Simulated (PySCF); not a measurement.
Spectra and structures to be paired. Theory: PySCF, TDDFT CAM-B3LYP/def2-SVPD, vertical, gas phase, core orbitals frozen in the response. Geometries: PBE0-D3(BJ)/def2-SVP; one conformer of each isolated species. Triplets are in the Tamm–Dancoff approximation. Relativistic effects are left out although some hold elements past zinc.

A. `C=C[C@@]1(Cl)CC[C@@H]2O[C@@H]2C1` (C8H11ClO)
B. `FF` (F2)
C. `C=CCBBr` (C3H6BBr)
D. `C=C/C=C\c1ccncc1` (C9H9N)

Lowest singlet levels (six at most, fewer where fewer were computed) with oscillator strengths:

1. 186 nm (f 0.085); 184 nm (f 0.002); 173 nm (f 0.200); 164 nm (f 0.032); 163 nm (f 0.031); 161 nm (f 0.010); T1 4.30 eV
2. 248 nm (f 0.002); 220 nm (f 0.005); 186 nm (f 0.137); 180 nm (f 0.001); 176 nm (f 0.018); 169 nm (f 0.338)
3. 262 nm (f 0.586); 258 nm (f 0.059); 241 nm (f 0.024); 229 nm (f 0.000); 205 nm (f 0.079); 203 nm (f 0.107); T1 2.80 eV
4. 255 nm (f 0.000 summed over 2 states); 142 nm (f 0.000 summed over 2 states); 96 nm (f 0.000 summed over 2 states); 94 nm (f 0.068 summed over 2 states); 93 nm (f 0.401) [of 10 roots; the last level is left out, as the window may have cut its degenerate partner]; T1 3.40 eV

Problem. Match each spectrum to its molecule.

Solution. 1 = A, 2 = C, 3 = D, 4 = B.
- A: S1 at 6.67 eV, HOMO→LUMO (58%), HOMO-4→LUMO (14%), HOMO-2→LUMO (10%); Löwdin shares by element: HOMO carbon 60% or more, chlorine 18% (atoms not listed hold the other 22%); LUMO carbon 55% or more, chlorine 22% (atoms not listed hold the other 23%); HOMO -9.22 and LUMO 0.49 eV.
- B: S1 at 4.86 eV, HOMO-1/HOMO→LUMO (99%); HOMO -13.50 and LUMO -2.39 eV; point group D∞h, 6 of its 9 listed states under f = 0.0005.
- C: S1 at 5.01 eV, HOMO-1→LUMO (62%), HOMO→LUMO (36%); Löwdin shares by element: HOMO carbon 79%, boron 5% (atoms not listed hold the other 16%); LUMO boron 49%, bromine 22%, carbon 12% or more, hydrogen 9% or more; HOMO -8.79 and LUMO -0.35 eV.
- D: S1 at 4.73 eV, HOMO→LUMO (91%); Löwdin shares by element: HOMO carbon 68% or more (atoms not listed hold the other 31%); LUMO carbon 53% or more (atoms not listed hold the other 47%); HOMO -7.93 and LUMO -0.78 eV.
B and C have S1 within 0.15 eV of each other; their strongest listed levels stand at 13.28 eV (f 0.401) and 7.34 eV (f 0.338).
B and D have S1 within 0.13 eV of each other; their strongest listed levels stand at 13.28 eV (f 0.401) and 4.73 eV (f 0.586).

A slash joins orbitals within 0.01 eV of each other, whose weights are summed (≥ marks a lower bound).

Time and hardware: 4 timed runs behind this (TDDFT CAM-B3LYP/def2-SVPD; inputs of 2 to 21 atoms) took 1.4 s to 13 min of wall time each, on one thread of AMD EPYC 9R45 or Arm Neoverse V1 (where recorded). Some hosts were shared, so the times are rough.
